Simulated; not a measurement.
A nudged elastic band was laid between two geometries of H₄LiSi₂ (7 atoms, charge 0, multiplicity 2).

Computed with UKS PBE0-D4/def2-SVP.

```json
{
  "movable images": "9",
  "climbing image": "yes",
  "spring": "5.0 eV/Å²",
  "optimiser": "quadratic models (default)",
  "start path": "IDPP",
  "force threshold": "0.05 eV/Å",
  "iteration limit": "33",
  "end points": "relaxed"
}
```

Initial state:

```xyz
7
Properties=species:S:1:pos:R:3
Li -2.916 -1.497 0.570
Si -0.635 -1.166 -0.041
Si 0.581 0.829 -0.007
H 0.378 -2.169 -0.547
H 1.088 1.254 -1.358
H -0.280 1.958 0.489
H 1.783 0.792 0.894
```

Final state:

```xyz
7
Properties=species:S:1:pos:R:3
Li -1.940 -1.974 -1.847
Si -0.644 -1.161 -0.017
Si 0.523 0.858 0.126
H -0.363 -1.814 1.318
H 0.365 1.647 -1.144
H 0.056 1.759 1.236
H 2.004 0.685 0.328
```

What changes between the two ends?

No bond is made or broken. The dihedral Li1–Si2–Si3–H7 goes from 120 to -119°. The two ends are copies of one structure, up to a mirror image or an exchange of like atoms.

What energy profile does the band end with?

The forces met the threshold. The highest image is number 5 of 0 to 10, 0.7 kcal/mol above the ends, which have the same energy within 2 meV. A vibrational analysis at the climbing image gives one clearly imaginary mode, 125i cm⁻¹: a first-order saddle point.

```json
{"image": "0", "path coordinate (Å)": "0.00", "energy (kcal/mol)": "0.0", "dihedral Li1–Si2–Si3–H7 (°)": "120"}
{"image": "1", "path coordinate (Å)": "0.35", "energy (kcal/mol)": "0.1", "dihedral Li1–Si2–Si3–H7 (°)": "133"}
{"image": "2", "path coordinate (Å)": "0.69", "energy (kcal/mol)": "0.2", "dihedral Li1–Si2–Si3–H7 (°)": "146"}
{"image": "3", "path coordinate (Å)": "1.04", "energy (kcal/mol)": "0.4", "dihedral Li1–Si2–Si3–H7 (°)": "158"}
{"image": "4", "path coordinate (Å)": "1.39", "energy (kcal/mol)": "0.6", "dihedral Li1–Si2–Si3–H7 (°)": "169"}
{"image": "5", "path coordinate (Å)": "1.73", "energy (kcal/mol)": "0.7", "dihedral Li1–Si2–Si3–H7 (°)": "-180"}
{"image": "6", "path coordinate (Å)": "2.08", "energy (kcal/mol)": "0.6", "dihedral Li1–Si2–Si3–H7 (°)": "-169"}
{"image": "7", "path coordinate (Å)": "2.43", "energy (kcal/mol)": "0.4", "dihedral Li1–Si2–Si3–H7 (°)": "-157"}
{"image": "8", "path coordinate (Å)": "2.77", "energy (kcal/mol)": "0.2", "dihedral Li1–Si2–Si3–H7 (°)": "-145"}
{"image": "9", "path coordinate (Å)": "3.12", "energy (kcal/mol)": "0.1", "dihedral Li1–Si2–Si3–H7 (°)": "-132"}
{"image": "10", "path coordinate (Å)": "3.47", "energy (kcal/mol)": "0.0", "dihedral Li1–Si2–Si3–H7 (°)": "-119"}
```

What is the geometry of the highest image?


```xyz
7
Properties=species:S:1:pos:R:3
Li -2.830 -1.604 -0.834
Si -0.623 -1.168 -0.036
Si 0.561 0.852 0.070
H 0.367 -2.162 0.529
H 0.722 1.495 -1.280
H -0.138 1.885 0.912
H 1.941 0.702 0.638
```

What are the harmonic wavenumbers there?

125i, 100, 103, 406, 467, 494, 503, 679, 888, 932, 947, 2133, 2167, 2173, 2201 cm⁻¹.

The band took 4 iterations and roughly 5 core-minutes.

Time of the run: 6.1 min on 1 CPU thread of a shared host.
